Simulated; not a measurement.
Voigt–Reuss–Hill shear modulus (GPa) of 20 transition metals, computed with LDA (PAW) and with PBEsol (PAW). The set holds measured phases with no doubt noted on the run or the magnetic state but for the caveats below. 6 more of the class have both values but aren't in it, for one of these reasons: built or high-temperature cells, doubts on the run or the magnetic state, unlike cells, values of zero, layered or molecular crystals. Solids without a value at one level (not run, failed, or a magnetic order lost), or held back for tests, aren't counted.

All rows, in order of the shift (worked out from unrounded values):

| solid | LDA | PBEsol | shift (%) |
|---|---|---|---|
| bcc Fe | 121 | 107 | -11.4 |
| fcc Ag | 41.3 | 37.0 | -10.4 |
| hcp Co | 135 | 122 | -9.1 |
| fcc Pd | 55.7 | 51.2 | -8.0 |
| fcc Cu | 66.3 | 61.9 | -6.6 |
| hcp Sc | 36.4 | 34.1 | -6.1 |
| double-hcp La | 20.9 | 19.8 | -5.3 |
| fcc Pt | 69.1 | 65.7 | -5.0 |
| fcc Rh | 184 | 175 | -5.0 |
| hcp Ru | 226 | 217 | -3.8 |
| hcp Tc | 161 | 155 | -3.5 |
| fcc Ir | 251 | 244 | -3.0 |
| hcp Re | 195 | 189 | -2.8 |
| fcc Ni | 116 | 113 | -2.6 |
| fcc Au | 28.1 | 27.4 | -2.4 |
| hcp Os | 290 | 284 | -2.2 |
| hcp Y | 26.1 | 27.1 | +3.7 |
| hcp Hf | 53.2 | 57.1 | +7.4 |
| hcp Ti | 42.5 | 47.2 | +11.1 |
| hcp Zr | 26.3 | 32.0 | +22 |

The shift from LDA to PBEsol has a median of -3.6 %, and eight in ten lie between -9.2 % and +7.8 %; PBEsol is the larger in 4 of 20. Each level is at its own cell, so the shift holds the change of volume too.

The program's runs of these crystals have no spin polarisation, but for bcc Fe, hcp Co, fcc Ni.

Density-functional runs with spin start from parallel moments for bcc Fe, parallel moments for hcp Co, parallel moments for fcc Ni.

Spin–orbit coupling is left out, also for the solids with elements from indium on (fcc Pt, hcp Os, double-hcp La, fcc Ir, hcp Re, hcp Hf, fcc Au); its size isn't shown.

Each level is taken at its own relaxed cell. The program's density-functional and Hartree–Fock values are scalar-relativistic unless marked +SOC, with PAW data made under PBE.
